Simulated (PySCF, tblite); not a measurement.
Isomers of C5H9S (doublet state), one GFN2-xTB conformer each. Single-point energies are computed at B3LYP/pcH-1 (PySCF, gas phase, no added dispersion term), electronic only. GFN2-xTB treats the open shell by occupation alone, and not every SCF solution was tested for stability.

```json
{"SMILES": "[CH2][C@H]1C[C@@H](S)C1", "GFN2-xTB relative energy (kJ/mol)": "24.1"}
{"SMILES": "C=[C]CCCS", "GFN2-xTB relative energy (kJ/mol)": "96.5"}
{"SMILES": "C[C]1CC(S)C1", "GFN2-xTB relative energy (kJ/mol)": "0.0"}
```

Conformers: `[CH2:1][C@H:2]1[CH2:3][C@@H:4]([SH:5])[CH2:6]1` (doublet state) with H–C1–C2–C3 -53° and 127°, C3–C4–S5–H -70°, C1–C2–C3–C4 134°, C2–C3–C4–S5 -133°, C3–C4–C6–C2 15°, C1–C2–C6–C4 -134°; `[CH2:1]=[C:2][CH2:3][CH2:4][CH2:5][SH:6]` (doublet state) with C1–C2–C3–C4 -127°, C2–C3–C4–C5 62°, C3–C4–C5–S6 178°, C4–C5–S6–H 64°; `[CH3:1][C:2]1[CH2:3][CH:4]([SH:5])[CH2:6]1` (doublet state) with C3–C4–S5–H -69°.

Question: What does B3LYP/pcH-1 give for the same structures?

Answer: 
| SMILES | B3LYP/pcH-1 E (Eh) | B3LYP/pcH-1 (kJ/mol) | GFN2-xTB (kJ/mol) | point group |
| --- | --- | --- | --- | --- |
| C[C]1CC(S)C1 | -594.07950 | 0.0 | 0.0 | – |
| [CH2][C@H]1C[C@@H](S)C1 | -594.07226 | 19.0 | 24.1 | – |
| C=[C]CCCS | -594.06770 | 31.0 | 96.5 | C1 |

Both levels put the same isomer lowest; measured from each level's own lowest isomer, the values differ by up to 65.5 kJ/mol (C=[C]CCCS: 96.5 against 31.0). As drawn, the lowest has a four-membered ring, which the highest lacks. Neighbours under 21 kJ/mol apart (C[C]1CC(S)C1 and [CH2][C@H]1C[C@@H](S)C1; [CH2][C@H]1C[C@@H](S)C1 and C=[C]CCCS) can change places with a better method, another conformer or zero-point energy.

Question: What happens when harmonic zero-point energies from GFN2-xTB frequencies are added?

Answer: 
```json
{"SMILES": "C[C]1CC(S)C1", "ZPE (kJ/mol)": "315.5", "electronic (kJ/mol)": "0.0", "with ZPE (kJ/mol)": "0.0"}
{"SMILES": "[CH2][C@H]1C[C@@H](S)C1", "ZPE (kJ/mol)": "316.2", "electronic (kJ/mol)": "19.0", "with ZPE (kJ/mol)": "19.7"}
{"SMILES": "C=[C]CCCS", "ZPE (kJ/mol)": "312.0", "electronic (kJ/mol)": "31.0", "with ZPE (kJ/mol)": "27.4"}
```

The zero-point energies span 4.2 kJ/mol. The order is unchanged.

Wall-clock times with 15 atoms in the input: PySCF (3 runs), 48 to 67 s each. They ran on one thread of Arm Neoverse V1 or Arm Neoverse V2. The hosts were shared with other jobs.
